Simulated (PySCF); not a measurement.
**SiH3Cl (SiClH3) at MP2/STO-3G**

Aim: the vertical ionisation energy of SiH3Cl (SiClH3) at MP2/STO-3G, from 2 runs. 

The results are computed with PySCF 2.14.0.

10 further runs of the same task are left out: 1 that didn't finish, 9 set aside as unsound or not needed.

## (1) The structure to begin with

SiH3Cl has 5 atoms, charge 0, and is taken as a singlet. As SMILES, `[H][Si]([H])([H])Cl`. The shape is that of a GFN2-xTB optimisation.

Bond lengths: Si1–Cl2 2.010 Å, Si1–H3 1.458 Å, Si1–H4 1.458 Å, Si1–H5 1.458 Å. Angles: Cl2–Si1–H3 108.3°, Cl2–Si1–H4 108.2°, Cl2–Si1–H5 108.0°, H3–Si1–H4 110.8°, H3–Si1–H5 110.8°, H4–Si1–H5 110.7°.

## (2) The energy at MP2/STO-3G

Input file input.xyz:

```xyz
5
ClH3Si
Si     0.000290     0.001940    -0.129410
Cl     0.010690    -0.020840     1.880630
H      1.382330     0.011210    -0.594910
H     -0.700750     1.203700    -0.566480
H     -0.692550    -1.196020    -0.589840
```

Input file job.py:

```python
from pyscf import gto, mp

mol = gto.Mole()
mol.atom = 'input.xyz'
mol.max_memory = 1860
mol.verbose = 3
mol.basis = 'sto-3g'
mol.spin = 0
mol.build()

myscf = mol.RHF()
myscf.conv_tol = 1e-10
myscf.kernel()
if not myscf.converged:
    myscf = myscf.newton().run(myscf.mo_coeff, myscf.mo_occ)

pt = mp.MP2(myscf, frozen=10).run()
e_final = pt.e_tot
print(f'total energy: {e_final:.8f} hartree')
```

Started as:

```console
$ OMP_NUM_THREADS=1 python job.py
```

Standard output:

```text
converged SCF energy = -741.97294126895
E(RMP2) = -742.016596972516  E_corr = -0.0436557035663886
E(SCS-RMP2) = -742.023931942489  E_corr = -0.0509906735388085
total energy: -742.01659697 hartree
```

Wall time 0.87 s (1 thread of Arm Neoverse V1, shared host); peak memory 0.12 GiB.

## (3) The doublet cation at the same level

Input file run.py:

```python
from pyscf import gto, scf, mp

system = gto.M(
    atom='''
Si       0.000290       0.001940      -0.129410
Cl       0.010690      -0.020840       1.880630
H        1.382330       0.011210      -0.594910
H       -0.700750       1.203700      -0.566480
H       -0.692550      -1.196020      -0.589840
''',
    verbose=3,
    charge=1,
    max_memory=1860,
    basis='sto-3g',
    spin=1,
)

myscf = scf.UHF(system)
myscf.conv_tol = 1e-10
myscf.kernel()
if not myscf.converged:
    myscf = myscf.newton().run(myscf.mo_coeff, myscf.mo_occ)

pt = mp.MP2(myscf, frozen=10).run()
e_final = pt.e_tot
print('E(%s) = %.9f' % ('MP2', e_final))
```

Started as:

```console
$ OMP_NUM_THREADS=1 python run.py
```

Standard output:

```text
converged SCF energy = -741.624449402243  <S^2> = 0.75346565  2S+1 = 2.0034627
E(UMP2) = -741.667815466709  E_corr = -0.0433660644654174
E(SCS-UMP2) = -741.674638848002  E_corr = -0.0501894457593612
E(MP2) = -741.667815467
```

Run time: 0.91 s. Hardware: 1 thread of Arm Neoverse V1, shared host; peak memory 0.12 GiB.

## (4) Outcome

At MP2/STO-3G, 10 core orbitals frozen:

```
                                                                  quantity          value
                                              singlet SiH3Cl: total energy  -742.01660 Eh
                      singlet SiH3Cl: dipole moment (Hartree–Fock density)         2.76 D
                       singlet SiH3Cl: HOMO energy (Hartree–Fock orbitals)      -10.22 eV
                       singlet SiH3Cl: LUMO energy (Hartree–Fock orbitals)       10.21 eV
                     singlet SiH3Cl: HOMO–LUMO gap (Hartree–Fock orbitals)       20.43 eV
              singlet SiH3Cl: correlation energy (10 core orbitals frozen)      -43.7 mEh
                                              doublet cation: total energy  -741.66782 Eh
doublet cation: HOMO energy (Hartree–Fock orbitals) (highest over α and β)      -18.48 eV
 doublet cation: LUMO energy (Hartree–Fock orbitals) (lowest over α and β)       -8.71 eV
              doublet cation: correlation energy (10 core orbitals frozen)      -43.4 mEh
                         doublet cation: ⟨S²⟩ of the reference determinant          0.753
                        vertical ionisation energy (to the doublet cation)       9.491 eV
```

What this shows: The vertical ionisation energy comes to 9.49 eV (916 kJ/mol). In a minimal basis such a difference can be off by several eV, whatever the method. Mulliken charges (singlet SiH3Cl) of the mean-field density run from -0.39 on Cl2 to +0.78 on Si1; they depend strongly on the basis.
